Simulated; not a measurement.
1T (CdI2-type) HfTe2 was calculated with r²SCAN (PAW).

Run with plane-wave cutoff 560 eV, 18×18×8 k mesh (along the axes of the cell as run), Fermi–Dirac smearing 0.05 eV, scalar-relativistic PAW data made under PBE.

Cell (relaxed at this level):

```xyz
3
Lattice="4.0090 0.0000 0.0000 -2.0045 3.4719 0.0000 0.0000 0.0000 7.0063" Properties=species:S:1:pos:R:3 pbc="T T T"
Hf     0.0000     0.0000     0.0000
Te     0.0000     2.3146     1.7353
Te     2.0045     1.1573     5.2710
```

Task: Predict the bulk modulus B0.

Result: 
- bulk modulus B0: 14.3 GPa

The run finds no gap.

Note: the cell comes from a level without a dispersion term, which matters for the spacing of layers, chains or molecules; the relaxation could not lower the start's symmetry, so the cell can be a saddle point above a distorted one; the bulk modulus comes from volumes at which shape and atoms were relaxed; the cell has widely spaced layers and the level no dispersion term, so their spacing and the moduli can rest on weak binding.

Spin–orbit coupling is not included; it can open a gap where bands touch, and shift volumes and moduli.

It cost roughly 70 core-minutes of CPU time.

The program is a first-principles code.
